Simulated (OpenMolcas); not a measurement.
# C2H6Al (SMILES [CH3][Al][CH3]): a chain of runs, part 3 of 4

OpenMolcas 26.06.

### 5 An energy scan at SC-NEVPT2(3,3)/ANO-RCC-VDZP (DKH2, RICD fitting, pt2 variant SC-NEVPT2) (run 4)

The input, step4.input:

```
>>> COPY $CurrDir/step2.RasOrb $Project.RasOrb
>>> ForEach K in (1, 2, 3, 4, 5, 6, 7, 8, 9)
&GATEWAY
Coord = $CurrDir/point$K.xyz
Basis = ANO-RCC-VDZP
Group = NoSym
RICD
&SEWARD
&RASSCF
FileOrb = $Project.RasOrb
Spin = 2
Nactel = 3 0 0
Inactive = 14
Ras2 = 3
OrbListing = Nothing
OrbAppear = Compact
&CASPT2
SC-NEVPT2
Frozen = 7
>>> EndDo
```

Run with:

```bash
export MOLCAS_MEM=1860
pymolcas step4.input > step4.log
```

Standard output:

```text
--- Start Module: gateway ---

                                              &GATEWAY

                       available to each process: 1.9 GB of memory, 1 thread

++    Symmetry information:
      ---------------------

                    Character Table for C1

                             E
                    a        1  x, y, xy, Rz, z, xz, Ry, yz, Rx, I
--

++    Basis set information:
      ----------------------

      Basis set label: C.ANO-RCC...3S2P1D.

      Electronic valence basis set:
      ------------------
      Associated Effective Charge   6.000000 au
      Associated Actual Charge      6.000000 au
      Nuclear Model: Point charge

      Shell  nPrim  nBasis  Cartesian Spherical Contaminant
         s      14       3        X
         p       9       2        X
         d       4       1                 X

      Basis set label: AL.ANO-RCC...4S3P1D.

      Electronic valence basis set:
      ------------------
      Associated Effective Charge  13.000000 au
      Associated Actual Charge     13.000000 au
      Nuclear Model: Point charge

      Shell  nPrim  nBasis  Cartesian Spherical Contaminant
         s      17       4        X
         p      12       3        X
         d       5       1                 X

      Basis set label: C.ANO-RCC...3S2P1D.

      Electronic valence basis set:
      ------------------
      Associated Effective Charge   6.000000 au
      Associated Actual Charge      6.000000 au
      Nuclear Model: Point charge

      Shell  nPrim  nBasis  Cartesian Spherical Contaminant
         s      14       3        X
         p       9       2        X
         d       4       1                 X

      Basis set label: H.ANO-RCC...2S1P.

      Electronic valence basis set:
      ------------------
      Associated Effective Charge   1.000000 au
      Associated Actual Charge      1.000000 au
      Nuclear Model: Point charge

      Shell  nPrim  nBasis  Cartesian Spherical Contaminant
         s       8       2        X
         p       4       1        X
--

++    Molecular structure info:
      -------------------------

                    ************************************************
                    **** Cartesian Coordinates / bohr, angstrom ****
                    ************************************************

     Center  Label                x              y              z                     x              y              z
        1      C1              -1.656341       1.972636      -1.803303             -0.876498       1.043874      -0.954267
        2      AL2              1.257050       1.169313       0.376307              0.665202       0.618774       0.199133
        3      C3               1.533517      -2.264130       1.785854              0.811502      -1.198126       0.945033
[... 5 lines of this table left out ...]
        9      H9               3.180224      -2.564407       2.988853              1.682902      -1.357026       1.581633

                    ***************************************
                    *    InterNuclear Distances / bohr    *
                    ***************************************

               1 C1            2 AL2           3 C3            4 H4            5 H5            6 H6
    1 C1       0.000000
    2 AL2      3.726107        0.000000
    3 C3       6.403704        3.721799        0.000000
    4 H4       1.861381        4.736910        6.377881        0.000000
[... 4 lines of this table left out ...]
    9 H9       8.181802        4.946177        2.061315        8.362358        9.423998        9.403834

               7 H7            8 H8            9 H9
    7 H7       0.000000
    8 H8       3.330196        0.000000
    9 H9       3.348558        3.349579        0.000000

                    *******************************************
                    *    InterNuclear Distances / angstrom    *
                    *******************************************

               1 C1            2 AL2           3 C3            4 H4            5 H5            6 H6
    1 C1       0.000000
    2 AL2      1.971771        0.000000
    3 C3       3.388694        1.969491        0.000000
    4 H4       0.985000        2.506665        3.375029        0.000000
[... 4 lines of this table left out ...]
    9 H9       4.329623        2.617404        1.090801        4.425169        4.986965        4.976295

               7 H7            8 H8            9 H9
    7 H7       0.000000
    8 H8       1.762264        0.000000
    9 H9       1.771981        1.772521        0.000000

                    **************************************
                    *    Valence Bond Angles / degree    *
                    **************************************
                          Atom centers                 Phi
                      4 H4       1 C1       5 H5       108.28
                      4 H4       1 C1       6 H6       108.25
                      5 H5       1 C1       6 H6       106.55
                      7 H7       3 C3       8 H8       106.92
                      7 H7       3 C3       9 H9       108.20
                      8 H8       3 C3       9 H9       108.25
--

            Nuclear Potential Energy             89.29664315 au

--- Stop Module: gateway /rc=_RC_ALL_IS_WELL_ ---

--- Start Module: seward ---

                                              &SEWARD

                       available to each process: 1.9 GB of memory, 1 thread

[... 121 lines left out ...]
                                         RASSCF iterations: Energy and convergence statistics
[... 22 lines left out ...]
      conf/sym  111     Coeff  Weight
[... 24 lines left out ...]
      Final state energy(ies):
[... 101 lines left out ...]
      Spin density orbitals for root   1 are written to the SPDORB.1 file
[... 93 lines left out ...]
      Reference energy:        -321.6203391567
[... 16 lines left out ...]
      Total energy:            -321.9566397756
[... 296 lines left out ...]
      Convergence after 12 iterations
[... 16 lines left out ...]
      Natural orbitals and occupation numbers for root  1
[... 23 lines left out ...]
::    RASSCF root number  1 Total energy:   -321.63136234
[... 110 lines left out ...]
 ###    WARNING: User changed nr of frozen orbitals.                         ###
[... 84 lines left out ...]
      Total energy:            -321.9677691176
[... 15 lines left out ...]
      Reference weight:           0.88756
[... 302 lines left out ...]
      Note: transformation to natural orbitals
[... 12 lines left out ...]
      *                                                    Final results                                                     *
[... 20 lines left out ...]
      Von Neumann Entropy (Root   1) =  0.59444
[... 155 lines left out ...]
      Imaginary shift                            0.00
[... 40 lines left out ...]
      Reference weight:           0.88641
[... 27 lines left out ...]
::    SC-NEVPT2 Root  1     Total energy:   -321.96282840
[... 291 lines left out ...]
      printout of CI-coefficients larger than  0.05 for root  1
[... 12 lines left out ...]
++    Final optimization conditions:
[... 46 lines left out ...]
      Dipole Moment (debye):
[... 144 lines left out ...]
 Compute H0 matrices for state    1
[... 29 lines left out ...]
  FINAL SC-NEVPT2 RESULT:
[... 223 lines left out ...]
      Nuclear repulsion energy =   87.47580137
[... 89 lines left out ...]
      energy=    -321.575494
[... 15 lines left out ...]
      RASSCF energy for state  1                   -321.57549384
[... 110 lines left out ...]
      Natural orbitals for root   1 are written to the RASORB.1 file
[... 92 lines left out ...]
  FINAL PC-NEVPT2 RESULT:
[... 15 lines left out ...]
      Reference energy:        -321.5754938408
[... 287 lines left out ...]
                                         RASSCF iterations: Energy and convergence statistics
[... 22 lines left out ...]
      conf/sym  111     Coeff  Weight
[... 27 lines left out ...]
      Final state energy(ies):
[... 101 lines left out ...]
      Spin density orbitals for root   1 are written to the SPDORB.1 file
[... 93 lines left out ...]
      Reference energy:        -321.5389993709
[... 16 lines left out ...]
      Total energy:            -321.8691833447
[... 294 lines left out ...]
      Convergence after 13 iterations
[... 20 lines left out ...]
      Natural orbitals and occupation numbers for root  1
[... 23 lines left out ...]
::    RASSCF root number  1 Total energy:   -321.50905304
[... 110 lines left out ...]
 ###    WARNING: User changed nr of frozen orbitals.                         ###
[... 84 lines left out ...]
      Total energy:            -321.8375808938
[... 15 lines left out ...]
      Reference weight:           0.88515
[... 300 lines left out ...]
      Note: transformation to natural orbitals
[... 16 lines left out ...]
      *                                                    Final results                                                     *
[... 20 lines left out ...]
      Von Neumann Entropy (Root   1) =  1.15828
[... 153 lines left out ...]
      Imaginary shift                            0.00
[... 40 lines left out ...]
      Reference weight:           0.88473
[... 27 lines left out ...]
::    SC-NEVPT2 Root  1     Total energy:   -321.82247529
[... 289 lines left out ...]
      printout of CI-coefficients larger than  0.05 for root  1
[... 12 lines left out ...]
++    Final optimization conditions:
[... 46 lines left out ...]
      Dipole Moment (debye):
[... 11 lines left out ...]
      Mulliken spin population analysis for root number:  1
      ---------------------------------------------------

++    Molecular charges:
      ------------------

      Mulliken spin population per centre
      ---------------------------

                C1      AL2     C3      H4      H5      H6      H7      H8      H9
      Total   -0.0289  0.0293  0.0015  1.0054 -0.0019 -0.0019 -0.0019 -0.0020  0.0004

      Total electronic spin=    1.000000
--

      LoProp population analysis for root number:  1
      -----------------------------------------------

++    LoProp analysis:
      ----------------

++    Static properties:
      ------------------

      LoProp Charges per center

                   C1       AL2      C3       H4       H5       H6       H7       H8       H9
      Nuclear      6.0000  13.0000   6.0000   1.0000   1.0000   1.0000   1.0000   1.0000   1.0000
      Electronic  -6.4901 -12.4402  -6.5924  -1.0011  -0.8969  -0.8968  -0.8914  -0.8912  -0.9000

      Total       -0.4901   0.5598  -0.5924  -0.0011   0.1031   0.1032   0.1086   0.1088   0.1000
--

      Natural Bond Order analysis for root number:  1

++    Natural Bond Order analysis
      ---------------------------
      Based on LoProp computed density
      -------------------------------------------------------------------------------------
      Atom A       Atom B       Bond Order
      -------------------------------------------------------------------------------------
      NBO located      0.995 non-bonded electrons on atom C1
      NBO located      1.007 non-bonded electrons on atom AL2
      NBO located      1.000 non-bonded electrons on atom AL2
      NBO located      1.000 non-bonded electrons on atom AL2
      NBO located      0.999 non-bonded electrons on atom AL2
      NBO located      1.000 non-bonded electrons on atom AL2
      NBO located      0.997 non-bonded electrons on atom C3
      The remaining   11.134 electrons are to be considered as diffuse
--

--

      Average orbitals are written to the RASORB file
      Natural orbitals for root   1 are written to the RASORB.1 file
      Spin density orbitals for root   1 are written to the SPDORB.1 file

--- Stop Module: rasscf /rc=_RC_ALL_IS_WELL_ ---
--- Module rasscf spent 1 second ---

--- Start Module: caspt2 ---

                                              &CASPT2

                       available to each process: 1.9 GB of memory, 1 thread

 ###############################################################################
 ###    WARNING: User changed nr of frozen orbitals.                         ###
 ###############################################################################

++    Wave function specifications:
      -----------------------------

      Number of closed shell electrons          14
      Number of electrons in active shells       3
      Max number of holes in RAS1 space          0
      Max number of electrons in RAS3 space      0
      Number of inactive orbitals                7
      Number of active orbitals                  3
      Number of secondary orbitals              59
      Spin quantum number                      0.5
      State symmetry                             1
      Number of CSFs                             8
      Number of CASSCF root(s) available         1
      NEVPT2 state passed to geometry opt.       1
      A file JOBMIX will be created
      This is a CASSCF or RASSCF reference function
--

++    Orbital specifications:
      -----------------------

      Symmetry species                           1
                                                 a
      Frozen orbitals                            7
      Inactive orbitals                          7
      Active orbitals                            3
      Secondary orbitals                        59
      Deleted orbitals                           0
      Number of basis functions                 76
--

++    NEVPT2 specifications:
      ----------------------

      Type of calculation                        SS-NEVPT2
      Internal contraction for energies          partially and strongly contracted
                                                 (PC-NEVPT2 and SC-NEVPT2)
      Denominator threshold for SC-NEVPT2        1.00E-09
      Fock operator                              state-specific
      0th-order Hamiltonian                      DYALL
      IPEA shift                                 0.00
      Real shift                                 0.00
      Imaginary shift                            0.00
      The input orbitals will be transformed to quasi-canonical
--

--------------------------------------------------------------------------------
 Estimated memory requirements:
  POLY3 :                   250248
  RHS:                      368164
  SIGMA :                   398680
  PRPCTL:                        0
 Available workspace:    232486298

++ NEVPT2 computation for group   1

********************************************************************************
 Multi-State initialization phase begins for group   1
--------------------------------------------------------------------------------
********************************************************************************
 Compute H0 matrices for state    1
--------------------------------------------------------------------------------
--------------------------------------------------------------------------------
 H0 matrices have been computed.

********************************************************************************
  NEVPT2 EQUATION SOLUTION
--------------------------------------------------------------------------------

  Total nr of NEVPT2 parameters:
   Before reduction:      192465
   After  reduction:      185057

 Variance of |WF0>:       0.9637452626
-----------------------------------------------------------------------------------------------------------------------------

  FINAL PC-NEVPT2 RESULT:

      Reference energy:        -321.4955223032
      E2 (Non-variational):      -0.3256997934
      E2 (Variational):          -0.3256997934
      Total energy:            -321.8212220966
      Residual norm:              0.0000000000
      Reference weight:           0.88564

      Contributions to the PC-NEVPT2 correlation energy
      Active & Virtual Only:         -0.0027148394
      One Inactive Excited:          -0.0528917156
      Two Inactive Excited:          -0.2700932385

  FINAL SC-NEVPT2 RESULT:

      Reference energy:        -321.4955223032
      E2 (Non-variational):      -0.3256111867
      E2 (Variational):          -0.3256111867
      Total energy:            -321.8211334899
      Residual norm:              0.0000000000
      Reference weight:           0.88580

      Contributions to the SC-NEVPT2 correlation energy
      Active & Virtual only:         -0.0027124267
      One Inactive Excited:          -0.0528111924
      Two Inactive Excited:          -0.2700875676

   (Skip denominator check etc. with SC-NEVPT2 wavefunction)

   (Skipping property calculation,
    use PROP keyword to activate)
--

  Total SC-NEVPT2 energies:
::    SC-NEVPT2 Root  1     Total energy:   -321.82113349

  A NEW JOBIPH FILE NAMED 'JOBMIX' IS PREPARED.
********************************************************************************
--- Stop Module: caspt2 /rc=_RC_ALL_IS_WELL_ ---

>>> END FOREACH

.##################.
.# Happy landing! #.
.##################.

    Timing: Wall=30.38 User=27.34 System=2.92
```

It took 31 s on 1 thread of Intel Xeon 6975P-C (Granite Rapids), shared host; peak memory 0.083 GiB.

The scan, from its lowest point:

```tsv
H4–C1 (Å)	energy (kJ/mol)
0.985	28.3
1.095	0.0
1.204	12.0
1.368	65.3
1.587	155.5
1.861	257.9
2.189	341.3
2.627	380.5
3.284	384.0
```

(Part 3 of 4 ends here.)
